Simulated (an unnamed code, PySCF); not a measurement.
Stretching the O1–O2 bond in H2O2 (SMILES OO) (multiplicity 1 held, fragments rigid). Energies count from the point at 1.450 Å.
Geometry at that point (charge 0, multiplicity 1):
```xyz
4

O     -0.616    -0.058     0.383
O      0.616    -0.054    -0.384
H     -1.193     0.449    -0.206
H      1.192     0.448     0.210
```

Restricted levels (R-, RO-) in cc, def2 and unpolarised 6-31G sets keep to the state of the molecule at rest. U- levels take the lowest unrestricted solution at each point, which mixes spins at long bonds. Levels need not reach the same state.

Cores are frozen in the correlated methods. Rows in 3-21G carry no dispersion term and start afresh at each structure.

The values were computed with the unnamed code (Gaussian orbitals); PySCF for 3-21G rows. Values without a source in brackets are computed.

Q: One of these levels gives 269.1 kJ/mol for the energy at R = 4.641 Å. Which one is it?
A. U-PBE/cc-pVTZ
B. R-B3LYP/cc-pVTZ
C. R-HF/3-21G
D. U-SCS-MP2/cc-pVTZ

A: A, U-PBE/cc-pVTZ. The others give 901.4 (R-HF/3-21G), 512.4 (R-B3LYP/cc-pVTZ), 231.7 (U-SCS-MP2/cc-pVTZ)

Doubts at one or more of the structures used: a restricted determinant that unrestricted orbitals would lower (R-HF/3-21G, R-B3LYP/cc-pVTZ); a spin-contaminated determinant (U-PBE/cc-pVTZ, U-SCS-MP2/cc-pVTZ).

The unnamed code is an electronic-structure program.
